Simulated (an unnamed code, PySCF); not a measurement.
Species: C₂H₄N, charge 0, multiplicity 2. SMILES: C1[N]C1
Geometry: optimised at B3LYP-D3(BJ)/def2-TZVP (unnamed code).

Wanted: size of the dipole moment, in D. Terms: non-relativistic; LANL2DZ all-electron up to Ne; 6-31G* and kin with 6d, 5d where marked; spin-orbit terms left out; 6-311+G** with 5d; open shells spin-unrestricted; dispersion terms only where a functional's name holds one. Ab initio and DFT rows: single points at B3LYP-D3(BJ) geometries (unnamed code).

```csv
level,program,size of the dipole moment (D)
SVWN5/6-31G*,unnamed code,2.00
PBE/STO-3G,unnamed code,1.55
PBE/LANL2DZ,unnamed code,2.25
PBE/6-311+G**,unnamed code,2.03
BLYP/6-31G*,unnamed code,1.90
BP86/def2-SVP,PySCF,1.89
B3LYP/6-31G*,unnamed code,1.97
B3LYP/6-31+G*,unnamed code,2.10
M06-2X/6-31G* (5d),PySCF,2.01
```

No value to compare with is used here. The 9 habitual levels span 1.55 (PBE/STO-3G) to 2.25 D (PBE/LANL2DZ).

The levels are drawn from those run, B3LYP/6-31G* more often than the rest, none by its result; left out are runs that failed, that the program found above a lower state of the same kind, or whose <S^2> lies over 0.5 above the pure value.
